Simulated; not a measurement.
Ideal-gas functions of `FCC(F)F` at 600 K and 1 bar, from a frequency run at PBE0-D4/def2-TZVP.

Molar mass 84.04 g/mol, point group C1 (symmetry number 1), electronic degeneracy 1, moments of inertia 55.197, 138.434, 179.32 u Å². Harmonic wavenumbers (cm⁻¹, unscaled): 118, 244, 430, 478, 585, 916, 1113, 1136, 1140, 1176, 1270, 1343, 1399, 1457, 1488, 3071, 3087, 3134.

Use S(trans) = R[1.5 ln M + 2.5 ln T − 1.1517]; rotational temperatures θ = 24.2544 K / I; S(rot) = R[ln(√π/σ · √(T³/θAθBθC)) + 1.5]; for each mode x = 1.438777 ν̃/T, S = R[x/(eˣ − 1) − ln(1 − e⁻ˣ)] and H = RT x/(eˣ − 1); 1 cm⁻¹ = 0.0119627 kJ/mol; R = 8.31446 J/(mol·K).

**Question.** By hand: the entropy, in J/(mol·K).

**Answer.** Translation 178.7. Rotation: θ = 0.4394, 0.1752, 0.1353 K, giving 116.0. Vibration, mode by mode: 18.84, 12.89, 8.42, 7.62, 6.15, 3.26, 2.25, 2.15, 2.14, 2.00, 1.67, 1.45, 1.30, 1.17, 1.10, 0.04, 0.04, 0.04, in all 72.5. Electronic 0.0. Sum 367.2 J/(mol·K).

**Question.** By hand: H − E and G − E in kJ/mol, counted from the electronic energy.

**Answer.** Zero-point energy ½ × 23585 × 0.0119627 = 141.1; thermal vibration 24.1; translation, rotation and pV give 4 RT = 20.0. H − E = 185.2 kJ/mol, and G − E = 185.2 − 600 × 367.2/1000 = -35.1 kJ/mol.

Vibration gives 20 % of the entropy, 18.8 J/(mol·K) of it from the mode under 150 cm⁻¹: soft modes count most, and the harmonic formula is weakest for them. The sum counts one conformer and one mirror image; others add a mixing term.

Wall-clock times of runs on this molecule (8 atoms): PBE0-D4/def2-TZVP relaxation, 11 s; PBE0-D4/def2-TZVP vibrational analysis, 59 s. They ran on 2 threads (processor not recorded). The program was a development build.
